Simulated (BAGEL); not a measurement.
**CH5AlS (AlH2(SMe)): HF/6-31G(d) (density fitting with qzvpp-jkfit, spherical functions)**

Aim: the vertical ionisation energy of CH5AlS (AlH2(SMe)) at HF/6-31G* (density fitting with qzvpp-jkfit, spherical functions), from 2 runs. 

Program for the calculation: BAGEL 1.2.2.

1 further run of the same task is left out (set aside as unsound or not needed).

### Step 1. Starting point

CH5AlS: 8 atoms, total charge 0, spin state singlet. SMILES: `[H][Al]([H])[S]C`. Geometry: a GFN2-xTB relaxation, a rough one for these elements and not checked as a minimum.

Bond lengths: Al1–S4 2.187 Å, S4–C5 1.850 Å, Al1–H2 1.539 Å, Al1–H3 1.538 Å, C5–H6 1.085 Å, C5–H7 1.085 Å, C5–H8 1.085 Å. Angles: Al1–S4–C5 103.0°, H2–Al1–S4 120.8°, H3–Al1–S4 120.9°, S4–C5–H6 110.4°, S4–C5–H7 105.8°, S4–C5–H8 110.1°, H2–Al1–H3 118.3°, H6–C5–H7 109.9°, H6–C5–H8 110.6°, H7–C5–H8 109.9°.

### Step 2. A single-point energy at HF/6-31G(d) (density fitting with qzvpp-jkfit, spherical functions)

calc.json reads:

```json
{ "bagel" : [

{
  "title" : "molecule",
  "basis" : "6-31gs.json",
  "df_basis" : "qzvpp-jkfit",
  "angstrom" : true,
  "geometry" : [
    { "atom" : "Al", "xyz" : [       0.658690,       1.222840,      -1.063900 ] },
    { "atom" : "H", "xyz" : [       2.196830,       1.209960,      -1.025640 ] },
    { "atom" : "H", "xyz" : [      -0.057820,       2.582300,      -1.130220 ] },
    { "atom" : "S", "xyz" : [      -0.477270,      -0.645380,      -1.004360 ] },
    { "atom" : "C", "xyz" : [      -0.560570,      -1.025390,       0.803810 ] },
    { "atom" : "H", "xyz" : [       0.438490,      -1.084330,       1.223620 ] },
    { "atom" : "H", "xyz" : [      -1.051480,      -1.989960,       0.880350 ] },
    { "atom" : "H", "xyz" : [      -1.146870,      -0.270040,       1.316340 ] }
  ]
},

{ "title" : "hf" },

{ "title" : "print", "file" : "orbitals.molden", "orbitals" : true }

]}
```

The basis set 6-31G* is read from a file made from the Basis Set Exchange's data (not shown).

Started as:

```console
$ BAGEL_NUM_THREADS=1 BAGEL calc.json > calc.out
```

What it wrote:

```text
* using 1 threads per process

  ===============================================================
  ===============================================================

  *** Geometry ***

  { "atom" : "Al", "xyz" : [      1.244744,      2.310833,     -2.010480 ] },
  { "atom" : "H", "xyz" : [      4.151407,      2.286493,     -1.938179 ] },
  { "atom" : "H", "xyz" : [     -0.109264,      4.879840,     -2.135806 ] },
  { "atom" : "S", "xyz" : [     -0.901910,     -1.219591,     -1.897965 ] },
  { "atom" : "C", "xyz" : [     -1.059324,     -1.937706,      1.518981 ] },
  { "atom" : "H", "xyz" : [      0.828626,     -2.049087,      2.312307 ] },
  { "atom" : "H", "xyz" : [     -1.987009,     -3.760479,      1.663620 ] },
  { "atom" : "H", "xyz" : [     -2.167270,     -0.510302,      2.487522 ] },

  Number of auxiliary basis functions:      421

  Since a DF basis is specified, we compute 2- and 3-index integrals:
    o Being stored without compression. Storage requirement is 0.012 GB

  Number of basis functions:       60
  Number of electrons      :       40

    * METHOD: MOLECULE                             0.16

  *** RHF ***

  === Nuclear Repulsion ===
   133.4464279885

      * DIIS with orbital gradients will be used.

  === RHF iteration (6-31gs.json) ===
      0       -680.15489384          0.01026388           0.03
      1       -680.19823403          0.00303617           0.03
      2       -680.20203507          0.00122651           0.03
      3       -680.20259886          0.00017238           0.03
      4       -680.20261550          0.00005536           0.03
      5       -680.20261764          0.00001659           0.03
      6       -680.20261785          0.00000474           0.03
      7       -680.20261787          0.00000134           0.03
      8       -680.20261787          0.00000036           0.03
      9       -680.20261787          0.00000014           0.03
     10       -680.20261787          0.00000005           0.03
     11       -680.20261787          0.00000002           0.03
     12       -680.20261787          0.00000001           0.03
    * SCF iteration converged.

    * Permanent dipole moment:
           (   -0.182886,    -0.212311,    -0.608607) a.u.

    * METHOD: HF                                   0.49

    * METHOD: PRINT                                0.01

  ===============================================================
```

It took 0.79 s on 1 thread of Arm Neoverse V1, shared host.

### Step 3. The doublet cation

calc.json reads:

```json
{ "bagel" : [

{
  "title" : "molecule",
  "basis" : "6-31gs.json",
  "df_basis" : "qzvpp-jkfit",
  "angstrom" : true,
  "geometry" : [
    { "atom" : "Al", "xyz" : [    0.658690,    1.222840,   -1.063900 ] },
    { "atom" : "H", "xyz" : [    2.196830,    1.209960,   -1.025640 ] },
    { "atom" : "H", "xyz" : [   -0.057820,    2.582300,   -1.130220 ] },
    { "atom" : "S", "xyz" : [   -0.477270,   -0.645380,   -1.004360 ] },
    { "atom" : "C", "xyz" : [   -0.560570,   -1.025390,    0.803810 ] },
    { "atom" : "H", "xyz" : [    0.438490,   -1.084330,    1.223620 ] },
    { "atom" : "H", "xyz" : [   -1.051480,   -1.989960,    0.880350 ] },
    { "atom" : "H", "xyz" : [   -1.146870,   -0.270040,    1.316340 ] }
  ]
},
{
  "title" : "uhf",
  "charge" : 1,
  "nopen" : 1
},
{
  "title" : "print",
  "file" : "orbitals.molden",
  "orbitals" : true
}

]}
```

The basis set 6-31G* is read from a file made from the Basis Set Exchange's data (not shown).

Started as:

```console
$ BAGEL_NUM_THREADS=1 BAGEL calc.json > calc.out
```

What it wrote:

```text
* using 1 threads per process

  ===============================================================
  ===============================================================

  *** Geometry ***

  { "atom" : "Al", "xyz" : [      1.244744,      2.310833,     -2.010480 ] },
  { "atom" : "H", "xyz" : [      4.151407,      2.286493,     -1.938179 ] },
  { "atom" : "H", "xyz" : [     -0.109264,      4.879840,     -2.135806 ] },
  { "atom" : "S", "xyz" : [     -0.901910,     -1.219591,     -1.897965 ] },
  { "atom" : "C", "xyz" : [     -1.059324,     -1.937706,      1.518981 ] },
  { "atom" : "H", "xyz" : [      0.828626,     -2.049087,      2.312307 ] },
  { "atom" : "H", "xyz" : [     -1.987009,     -3.760479,      1.663620 ] },
  { "atom" : "H", "xyz" : [     -2.167270,     -0.510302,      2.487522 ] },

  Number of auxiliary basis functions:      421

  Since a DF basis is specified, we compute 2- and 3-index integrals:
    o Being stored without compression. Storage requirement is 0.012 GB

  Number of basis functions:       60
  Number of electrons      :       40

    * METHOD: MOLECULE                             0.16

  *** Open-shell HF ***

  === Nuclear Repulsion ===
   133.4464279885

      * DIIS with orbital gradients will be used.

  === UHF iteration (6-31gs.json) ===
      0       -679.82840775          0.02236110           0.06
      1       -679.89754768          0.00693244           0.06
      2       -679.90724498          0.00290521           0.06
      3       -679.90940114          0.00135602           0.06
      4       -679.91007700          0.00037625           0.06
      5       -679.91017274          0.00014606           0.06
      6       -679.91020382          0.00003239           0.06
      7       -679.91021155          0.00001571           0.06
      8       -679.91021567          0.00000680           0.06
      9       -679.91021661          0.00000216           0.06
     10       -679.91021669          0.00000066           0.06
     11       -679.91021669          0.00000041           0.06
     12       -679.91021669          0.00000033           0.06
     13       -679.91021669          0.00000025           0.06
     14       -679.91021669          0.00000014           0.06
     15       -679.91021669          0.00000009           0.06
     16       -679.91021669          0.00000005           0.06
     17       -679.91021669          0.00000002           0.06
     18       -679.91021669          0.00000001           0.06
     19       -679.91021669          0.00000001           0.06
    * SCF iteration converged.

    * S^2 (UHF) is 0.7613

    * Permanent dipole moment:
           (    0.168827,     0.326973,    -0.434921) a.u.

    * METHOD: UHF                                  1.29

    * METHOD: PRINT                                0.01

  ===============================================================
```

Wall time 1.6 s (1 thread of Arm Neoverse V1, shared host).

### Step 4. Outcome

Level: HF/6-31G* (density fitting with qzvpp-jkfit, spherical functions).

| quantity | value |
| --- | --- |
| singlet CH5AlS: total energy | -680.20262 Eh |
| singlet CH5AlS: dipole moment | 1.70 D |
| singlet CH5AlS: HOMO energy | -9.38 eV |
| singlet CH5AlS: LUMO energy | 0.89 eV |
| singlet CH5AlS: HOMO–LUMO gap | 10.28 eV |
| doublet cation: total energy | -679.91022 Eh |
| doublet cation: ⟨S²⟩ | 0.761 |
| vertical ionisation energy (to the doublet cation) | 7.957 eV |

In words: Removing an electron at fixed nuclei costs 7.96 eV (768 kJ/mol). The negative HOMO energy of the first species, 9.38 eV, lies 1.43 eV above that difference.
